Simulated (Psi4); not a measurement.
# C2H3S− (SMILES C=C[S-]): CAM-B3LYP/3-21G (sweep point 2)

What is the vertical ionisation energy of C2H3S− at CAM-B3LYP/3-21G (sweep point 2)? 

Program for the calculation: Psi4 1.11.

## Step 1: Starting point

C2H3S−: 6 atoms, total charge -1, spin state singlet. As SMILES, `C=C[S-]`. The shape is that of a GFN2-xTB optimisation.

Bond lengths: C1–C2 1.339 Å, C2–S3 1.705 Å, C1–H4 1.079 Å, C1–H5 1.084 Å, C2–H6 1.095 Å. Angles: C1–C2–S3 127.1°, C1–C2–H6 118.2°, S3–C2–H6 114.7°, C2–C1–H4 121.5°, C2–C1–H5 121.8°, H4–C1–H5 116.7°.

## Step 2: A single-point energy at CAM-B3LYP/3-21G (sweep point 2)

Contents of job.in:

```
memory 1.6 GB

molecule {
  -1 1
  C     -0.87065352     0.41893338    -1.01344122
  C      0.72246119    -0.12281330     0.87743763
  S      1.78169048    -3.03741349     1.74945175
  H     -1.64780339    -1.04222175    -2.20461119
  H     -1.43951777     2.34210766    -1.42649756
  H      1.45380410     1.44140750     2.01766058
  units bohr
  symmetry c1
}

set globals {
  basis                3-21G
  puream               true
  scf_type             pk
  dft_radial_points    99
  dft_spherical_points 590
}

e, wfn = energy("cam-b3lyp", return_wfn=True)
print_variables()
```

Started as:

```
$ psi4 -n 1 job.in job.out
```

job.out:

```text
[...]
  Running in c1 symmetry.
[...]
  Nuclear repulsion =   85.287794536389598
[...]
  Multiplicity = 1
[...]
  Nalpha       = 16
  Nbeta        = 16
[...]
    Number of basis functions: 37
[...]
   @RKS iter   1:  -473.60695718018451   -4.23108e-01   1.37580e-02 DIIS/ADIIS
[...]
   @RKS iter   8:  -473.75958008293037   -4.60030e-08   6.65292e-07 DIIS
[...]
    Orbital Energies [Eh]
    ---------------------
    Doubly Occupied:
       1A    -87.998545     2A    -10.007543     3A     -9.965923
       4A     -7.641732     5A     -5.614910     6A     -5.605964
       7A     -5.603911     8A     -0.651823     9A     -0.519742
      10A     -0.398003    11A     -0.316002    12A     -0.255619
      13A     -0.162412    14A     -0.156932    15A     -0.024985
      16A     -0.014111
[...]
  @RKS Final Energy:  -473.75958008293037
   => Energetics <=
    Nuclear Repulsion Energy =             85.2877945363895975
    One-Electron Energy =                -828.7282710634356135
    Two-Electron Energy =                 297.9999028908644618
    DFT Exchange-Correlation Energy =     -28.3190064467488014
    Empirical Dispersion Energy =           0.0000000000000000
    VV10 Nonlocal Energy =                  0.0000000000000000
    Total Energy =                       -473.7595800829303698
[...]
 Multipole Moments:
 ------------------------------------------------------------------------------------
     Multipole            Electronic (a.u.)      Nuclear  (a.u.)        Total (a.u.)
 ------------------------------------------------------------------------------------
 L = 1.  Multiply by 2.5417464519 to convert [e a0] to [Debye]
 Dipole X            :          1.8318854           -2.1487903           -0.3169049
 Dipole Y            :         -2.7736066            3.6294855            0.8558789
 Dipole Z            :          1.8524941           -2.1172779           -0.2647838
 Magnitude           :                                                    0.9502988
[...]
```

Run time: 6.9 s. Hardware: 1 thread of Intel Xeon Platinum 8488C (Sapphire Rapids), shared host; peak memory 0.53 GiB.

## Step 3: Doublet neutral C2H3S, same level

Contents of input.dat:

```
memory 1.6 GB

molecule m {
  0 2
  C     -0.87065352     0.41893338    -1.01344122
  C      0.72246119    -0.12281330     0.87743763
  S      1.78169048    -3.03741349     1.74945175
  H     -1.64780339    -1.04222175    -2.20461119
  H     -1.43951777     2.34210766    -1.42649756
  H      1.45380410     1.44140750     2.01766058
  units bohr
  symmetry c1
}

set reference uks
set puream true
set scf_type pk
set dft_radial_points 99
set dft_spherical_points 590
set maxiter 150

E = energy('cam-b3lyp/3-21G')
```

Started as:

```
$ psi4 -n 1 input.dat output.dat
```

output.dat:

```text
[...]
  Running in c1 symmetry.
[...]
  Nuclear repulsion =   85.287794536389598
[...]
  Multiplicity = 2
[...]
  Nalpha       = 16
  Nbeta        = 15
[...]
    Number of basis functions: 37
[...]
   @UKS iter   1:  -473.64474247739747   -4.60893e-01   8.59723e-03 DIIS/ADIIS
[...]
   @UKS iter  10:  -473.70294525592942   -3.99940e-08   8.73612e-07 DIIS
[...]
   @S^2 Observed:                7.835537718E-01
[...]
    Orbital Energies [Eh]
    ---------------------
    Alpha Occupied:
       1A    -88.308161     2A    -10.248622     3A    -10.237540
       4A     -7.951737     5A     -5.926491     6A     -5.921186
       7A     -5.909356     8A     -0.915428     9A     -0.798478
      10A     -0.643606    11A     -0.561977    12A     -0.504374
      13A     -0.424020    14A     -0.422883    15A     -0.314753
      16A     -0.300719
    Alpha Virtual:
      17A      0.044846    18A      0.149292    19A      0.174333
      20A      0.203669    21A      0.298887    22A      0.389225
      23A      0.486284    24A      0.562729    25A      0.581938
[...]
  @UKS Final Energy:  -473.70294525592942
   => Energetics <=
    Nuclear Repulsion Energy =             85.2877945363895975
    One-Electron Energy =                -820.2867131226150832
    Two-Electron Energy =                 289.4318423216657834
    DFT Exchange-Correlation Energy =     -28.1358689913697191
    Empirical Dispersion Energy =           0.0000000000000000
    VV10 Nonlocal Energy =                  0.0000000000000000
    Total Energy =                       -473.7029452559294214
[...]
 Multipole Moments:
 ------------------------------------------------------------------------------------
     Multipole            Electronic (a.u.)      Nuclear  (a.u.)        Total (a.u.)
 ------------------------------------------------------------------------------------
 L = 1.  Multiply by 2.5417464519 to convert [e a0] to [Debye]
 Dipole X            :          1.7124999           -2.1487903           -0.4362904
 Dipole Y            :         -2.8444006            3.6294855            0.7850849
 Dipole Z            :          1.6939609           -2.1172779           -0.4233170
 Magnitude           :                                                    0.9929275
[...]
```

Run time: 9.6 s. Hardware: 1 thread of Intel Xeon Platinum 8488C (Sapphire Rapids), shared host; peak memory 0.53 GiB.

## Step 4: Outcome

Level: CAM-B3LYP/3-21G (sweep point 2).

```
                                                             quantity          value
                                         singlet C2H3S−: total energy  -473.75958 Eh
                                          singlet C2H3S−: HOMO energy       -0.38 eV
                                          singlet C2H3S−: LUMO energy        8.01 eV
singlet C2H3S−: HOMO–LUMO gap (to an unbound level, set by the basis)        8.40 eV
                                  doublet neutral C2H3S: total energy  -473.70295 Eh
                                 doublet neutral C2H3S: dipole moment         2.52 D
            doublet neutral C2H3S: HOMO energy (highest over α and β)       -7.84 eV
             doublet neutral C2H3S: LUMO energy (lowest over α and β)       -2.69 eV
                                          doublet neutral C2H3S: ⟨S²⟩          0.784
                  vertical detachment energy (to the doublet neutral)       1.541 eV
```

In words: Removing an electron at fixed nuclei costs 1.54 eV (36 kcal/mol). −ε(HOMO) before ionisation, 0.38 eV, is 1.16 eV below this ionisation energy.
